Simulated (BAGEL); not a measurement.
# ROHF/6-31G(d) (density fitting with cc-pvqz-jkfit, spherical functions) run of NH2 (SMILES [NH2])

Aim: the vertical doublet–quartet gap of NH2 at ROHF/6-31G* (density fitting with cc-pvqz-jkfit, spherical functions), from 2 runs. 

The calculation is run with BAGEL 1.2.2.

7 further runs of the same task are left out: 3 that didn't finish, 4 set aside as unsound or not needed.

**1. Starting point**

NH2 has 3 atoms, charge 0, and is taken as a doublet. SMILES: `[NH2]`. The coordinates come from a PBE0-D4/def2-TZVP relaxation.

Bond lengths: N1–H2 1.027 Å, N1–H3 1.027 Å. Angles: H2–N1–H3 103.1°.

**2. The energy at ROHF/6-31G(d) (density fitting with cc-pvqz-jkfit, spherical functions)**

input.json

```json
{ "bagel" : [

{
  "title" : "molecule",
  "basis" : "6-31gs.json",
  "df_basis" : "cc-pvqz-jkfit",
  "angstrom" : true,
  "geometry" : [
    { "atom" : "N", "xyz" : [    0.337090,   -0.200010,    0.166180 ] },
    { "atom" : "H", "xyz" : [    0.130750,    0.805920,    0.159430 ] },
    { "atom" : "H", "xyz" : [   -0.467840,   -0.605900,   -0.325600 ] }
  ]
},
{ "title" : "rohf", "nopen" : 1 },
{ "title" : "print", "file" : "orbitals.molden", "orbitals" : true }

]}
```

The basis set 6-31G* is read from a file made from the Basis Set Exchange's data (not shown).

On the command line:

```sh
$ BAGEL_NUM_THREADS=1 BAGEL input.json > input.out
```

What it wrote:

```text
* using 1 threads per process

  ===============================================================
  ===============================================================

  *** Geometry ***

  { "atom" : "N", "xyz" : [      0.637008,     -0.377964,      0.314035 ] },
  { "atom" : "H", "xyz" : [      0.247082,      1.522968,      0.301279 ] },
  { "atom" : "H", "xyz" : [     -0.884089,     -1.144985,     -0.615295 ] },

  Number of auxiliary basis functions:      208

  Since a DF basis is specified, we compute 2- and 3-index integrals:
    o Being stored without compression. Storage requirement is 0.001 GB

  Number of basis functions:       18
  Number of electrons      :        9

    * METHOD: MOLECULE                             0.01

  *** Open-shell HF ***

  === Nuclear Repulsion ===
     7.5434718725

      * DIIS with orbital gradients will be used.

  === ROHF iteration (6-31gs.json) ===
      0        -55.50637937          0.08249032           0.00
      1        -55.54601988          0.02551205           0.00
      2        -55.55123827          0.01180503           0.00
      3        -55.55226015          0.00139885           0.00
      4        -55.55228870          0.00022985           0.00
      5        -55.55228856          0.00003156           0.00
      6        -55.55228826          0.00000298           0.00
      7        -55.55228822          0.00000074           0.00
      8        -55.55228822          0.00000017           0.00
      9        -55.55228822          0.00000006           0.00
     10        -55.55228822          0.00000001           0.00
     11        -55.55228822          0.00000000           0.00
    * SCF iteration converged.

    * S^2 (ROHF) is 0.7500

    * Permanent dipole moment:
           (    0.666795,    -0.395641,     0.328713) a.u.

    * METHOD: ROHF                                 0.02

    * METHOD: PRINT                                0.00

  ===============================================================
```

Run time: 0.2 s. Hardware: 1 thread of AMD EPYC 9R45 (Zen 5), shared host.

**3. The quartet**

input.json

```json
{ "bagel": [

{
  "title": "molecule",
  "basis": "6-31gs.json",
  "df_basis": "cc-pvqz-jkfit",
  "angstrom": true,
  "geometry": [
    { "atom": "N", "xyz": [    0.337090,   -0.200010,    0.166180 ] },
    { "atom": "H", "xyz": [    0.130750,    0.805920,    0.159430 ] },
    { "atom": "H", "xyz": [   -0.467840,   -0.605900,   -0.325600 ] }
  ]
},
{ "title": "rohf", "nopen": 3 },
{ "title": "print", "file": "orbitals.molden", "orbitals": true }

]}
```

The basis set 6-31G* is read from a file made from the Basis Set Exchange's data (not shown).

On the command line:

```sh
$ BAGEL_NUM_THREADS=1 BAGEL input.json > input.out
```

What it wrote:

```text
* using 1 threads per process

  ===============================================================
  ===============================================================

  *** Geometry ***

  { "atom" : "N", "xyz" : [      0.637008,     -0.377964,      0.314035 ] },
  { "atom" : "H", "xyz" : [      0.247082,      1.522968,      0.301279 ] },
  { "atom" : "H", "xyz" : [     -0.884089,     -1.144985,     -0.615295 ] },

  Number of auxiliary basis functions:      208

  Since a DF basis is specified, we compute 2- and 3-index integrals:
    o Being stored without compression. Storage requirement is 0.001 GB

  Number of basis functions:       18
  Number of electrons      :        9

    * METHOD: MOLECULE                             0.01

  *** Open-shell HF ***

  === Nuclear Repulsion ===
     7.5434718725

      * DIIS with orbital gradients will be used.

  === ROHF iteration (6-31gs.json) ===
      0        -55.24852926          0.03304000           0.00
      1        -55.26295510          0.01096106           0.00
      2        -55.26461567          0.00491181           0.00
      3        -55.26507172          0.00142727           0.00
      4        -55.26513687          0.00028617           0.00
      5        -55.26516616          0.00008179           0.00
      6        -55.26516827          0.00001737           0.00
      7        -55.26516921          0.00000523           0.00
      8        -55.26516921          0.00000051           0.00
      9        -55.26516916          0.00000013           0.00
     10        -55.26516915          0.00000008           0.00
     11        -55.26516915          0.00000007           0.00
     12        -55.26516914          0.00000006           0.00
     13        -55.26516914          0.00000004           0.00
     14        -55.26516914          0.00000001           0.00
     15        -55.26516914          0.00000001           0.00
    * SCF iteration converged.

    * S^2 (ROHF) is 3.7500

    * Permanent dipole moment:
           (   -0.435905,     0.258778,    -0.214876) a.u.

    * METHOD: ROHF                                 0.02

    * METHOD: PRINT                                0.00

  ===============================================================
```

Run time: 0.2 s. Hardware: 1 thread of AMD EPYC 9R45 (Zen 5), shared host.

**4. What came out**

Level: ROHF/6-31G* (density fitting with cc-pvqz-jkfit, spherical functions).

| quantity | value |
| --- | --- |
| doublet: total energy | -55.55229 Eh |
| doublet: dipole moment | 2.14 D |
| doublet: ⟨S²⟩ | 0.750 |
| quartet: total energy | -55.26517 Eh |
| quartet: dipole moment | 1.40 D |
| quartet: ⟨S²⟩ | 3.750 |
| vertical energy of the quartet above the doublet | 7.813 eV |

In words: At this shape the quartet lies 7.81 eV (754 kJ/mol) above the doublet.
